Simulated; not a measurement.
Input:

```yaml
crystal:
  periodic: [false, false, false]
  atoms:
    - { symbol: Si, position_ang: [0.0, 0.0, 0.0] }
    - { symbol: H, position_ang: [0.0, 0.0, 1.81] }
    - { symbol: O, position_ang: [1.5842, 0.0, -0.5594] }
    - { symbol: H, position_ang: [1.9006, -0.9521, -0.6761] }
    - { symbol: H, position_ang: [-0.6877, 1.1914, -0.4862] }
    - { symbol: H, position_ang: [-0.6877, -1.1914, -0.4862] }
    - { symbol: Cl, position_ang: [1.2744, 1.9219, 0.7662] }
    - { symbol: H, position_ang: [0.5273, 0.7952, 1.8716] }
basis:
  gaussian: { orbitals: def2-SVP }
hamiltonian:
  xc: { name: BHLYP }
  dispersion: d4
relax:
  f_tol: 0.15
  max_steps: 25
  restrain:
    - { distance: [0, 6], at: 3.33, k: 30.0 }
    - { distance: [7, 1], at: 1.86, k: 30.0 }
    - { distance: [0, 1], at: 1.46, k: 30.0 }
    - { distance: [7, 6], at: 1.37, k: 30.0 }
output:
  orbitals: {}
```

Run as:

```bash
$ dft run input.yaml --threads 1 --pin off --max-ram 2048MiB --backend cpu --events-out ev --progress --plain --runs-dir out
```

Hardware: 1 thread of Intel(R) Xeon(R) 6975P-C (Granite Rapids), on a shared host.

Q: Roughly how long does this run take, and how much memory?

A: 16 s, with a peak of 0.17 GiB, for 8 ionic steps.
